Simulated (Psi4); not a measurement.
Pair of molecules, SMILES C=C with SMILES C=O (the first has 6 atoms); geometry from B3LYP-D3(BJ)/def2-TZVP, rigid monomers moved along the line of their centres of mass till C2···C7 is 2.96 Å.
(charge 0, multiplicity 1):
```xyz
10

C     -0.6414    -0.4697     0.3149
C      0.2091     0.5451     0.2464
H     -0.3536    -1.4234     0.7403
H     -1.6558    -0.3890    -0.0569
H     -0.0744     1.4980    -0.1843
H      1.2247     0.4600     0.6134
C     -0.1825     0.2085     3.1605
O      0.7098    -0.5057     3.5252
H     -0.0255     1.2800     2.9332
H     -1.2182    -0.1594     3.0326
```

Calculation: SAPT0/jun-cc-pV(D+d)Z run with Psi4 1.11.

**Question.** Which attractive term is largest, and how does the interaction split up?

**Answer.** electrostatics -259.3, exchange 467.6, induction -86.0, dispersion -139.3, total -17.0 meV; the largest attraction is electrostatics.
